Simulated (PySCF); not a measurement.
## Basis-set dependence of excited states

Species: 1-fluoropropane, C₃H₇F.
Atom-mapped SMILES: `[CH3:1][CH2:2][CH2:3][F:4]` (hydrogens: H5, H6, H7 on C1; H8, H9 on C2; H10, H11 on C3)

TDDFT with PBE0 (PySCF), vertical singlets, core orbitals frozen in the response, spherical d and f functions. Geometry: PBE0-D3(BJ)/def2-SVP, one conformer, isolated molecule.

How do the low singlets change with the basis? Take 6-31G*, 6-31+G*, def2-SVP, def2-SVPD, aug-cc-pVDZ, def2-TZVP and def2-TZVPD.

```
      basis  functions  diffuse  S1 (eV)  S2 (eV)  S3 (eV)  S4 (eV)  S5 (eV)  LUMO (eV)  α (au)
     6-31G*         70       no    10.34    10.39    11.01    11.04    11.08       2.91    33.6
    6-31+G*         86      yes     8.61     8.67     9.10     9.11     9.17       0.56    37.0
   def2-SVP         91       no     9.63     9.70    10.17    10.66    10.73       1.89    34.5
  def2-SVPD        139      yes     8.82     8.90     9.28     9.59     9.68       0.78    40.5
aug-cc-pVDZ        155      yes     8.15     8.21     8.62     8.72     8.75      -0.03    41.3
  def2-TZVP        166       no     9.20     9.25     9.67    10.00    10.07       1.29    39.0
 def2-TZVPD        214      yes     8.47     8.53     8.94     9.12     9.20       0.41    41.3
```

States are compared by their number. Against the largest diffuse basis here (def2-TZVPD, itself not a converged limit), sets without diffuse functions differ by up to 1.87 eV in S1 and 1.88 eV in S5; the smaller diffuse sets differ by up to 0.36 and 0.48 eV. State by state, the largest deviation of a set without diffuse functions is S1 1.87, S2 1.87, S3 2.06, S4 1.92, S5 1.88 eV. The same number needn't mean the same state in each row. Against def2-TZVPD the polarisability deviates by -19% in 6-31G*, -10% in 6-31+G*, -17% in def2-SVP, -2% in def2-SVPD, 0% in aug-cc-pVDZ, -6% in def2-TZVP. A single + in a Pople set puts diffuse functions on heavy atoms only.

Wall-clock times with 11 atoms in the input: TDDFT PBE0/6-31G*, 5 s; TDDFT PBE0/6-31+G*, 5.2 s; TDDFT PBE0/def2-SVP, 6 s; TDDFT PBE0/aug-cc-pVDZ, 12 s; TDDFT PBE0/def2-TZVP, 13 s; TDDFT PBE0/def2-TZVPD, 18 s; TDDFT PBE0/def2-SVPD, 37 s. They ran on one thread of AMD EPYC 9R45 or Intel Xeon Platinum 8488C. Each time covers all that its run computed. The hosts were shared with other jobs, which can slow a run.
